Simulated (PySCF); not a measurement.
acetic acid (C2H4O2), SMILES CC(=O)O.

Coordinates come from a PBE0-D3(BJ)/def2-SVP optimisation. The values are those of a single conformer.

Two levels are set side by side: PBE/def2-TZVPD (PySCF) and ωB97X/def2-TZVPD (PySCF). Same geometry, gas phase. Differences are taken from unrounded values.

| quantity | PBE |
|---|---|
| orbital gap (eV) | 5.44 |
| highest occupied level (eV) | -6.50 |
| lowest empty level (eV) | -1.06 |
| dipole moment (D) | 1.74 |
| mean polarisability (bohr³) | 36.0 |

**Question.** These are the PBE values. What does ωB97X give? (An estimate is asked for; the answer gives what the named calculation found.)

**Answer.** 
```csv
quantity,ωB97X,PBE minus ωB97X
orbital gap (eV),12.33,-6.90
highest occupied level (eV),-10.67,4.17
lowest empty level (eV),1.67,-2.73
dipole moment (D),1.82,-0.08
mean polarisability (bohr³),33.9,2.1
```

Without exact exchange PBE keeps part of each electron's self-repulsion, which lifts occupied levels and narrows the gap. PBE's more diffuse valence density responds more strongly to a field. Differences between two approximate levels are no errors against the true value.

Rough cost on one machine, each run with all the roots and properties that it gave: ωB97X against PBE within a factor of 2.
